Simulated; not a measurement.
## How the enthalpy of formation of benzene C₆H₆ moves with the method

No measured value is used here. The values are static-lattice energies at 0 K of crystalline benzene (Pbca) against graphite and H₂ gas, with no zero-point or thermal term, so they can differ in sign from the measured enthalpy.

```csv
level (code),value (eV/atom)
LDA,-0.041
PBE,-0.039
PBEsol,[?]
r²SCAN,-0.029
PBE0-D3(BJ),-0.037
```

Q: What belongs in the gaps?

A: 
- PBEsol, value (eV/atom): -0.023

LDA, PBE, PBEsol, r²SCAN: the cell comes from a level without a dispersion term, which matters for the spacing of layers, chains or molecules. PBE0-D3(BJ): the graphite reference is a semimetal, where hybrids are sensitive to the k mesh and can open a false gap. Benzene is taken at each level's own relaxed cell; the graphite reference of PBE0-D3(BJ) is a single-point run. The program's density-functional and Hartree–Fock values are scalar-relativistic unless marked +SOC, with PAW data made under PBE.
